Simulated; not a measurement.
System: singlet silylene, SiH2, net charge 0, singlet state. SMILES: [SiH2]
Geometry from a B3LYP-D3(BJ)/def2-TZVP optimisation:
```xyz
3

Si     0.0052     0.0009     0.1327
H     -0.0342     1.0849    -0.9366
H     -0.0389    -1.0973    -0.9218
```
Charge 0, spin multiplicity 1.

Wanted: vertical triplet-singlet gap, E(triplet) - E(singlet), in eV. Conventions: spin-orbit terms left out; each state is the SCF solution reached for its charge and spin; dispersion terms only where a functional's name holds one; non-relativistic; 6-31G* and kin with 6d, 5d where marked; open shells spin-unrestricted. Ab initio and DFT rows: single points at B3LYP-D3(BJ) geometries. Levels can end on unlike triplets.

```tsv
species	coefficient	E at PBE/6-31G*, Eh	E at wB97X-V/def2-TZVPD, Eh
charge 0, triplet	+1	-290.39216	-290.51591
charge 0, singlet	-1	-290.43020	-290.56495
```

 1 Eh = 27.2114 eV.

Question: Work the quantity out at each level.

Answer: 
- PBE/6-31G*: the sum of coefficient times E is 0.03804 Eh, or 1.035 eV. Result: 1.04 eV.
- wB97X-V/def2-TZVPD: the sum of coefficient times E is 0.04904 Eh, or 1.334 eV. Result: 1.33 eV.
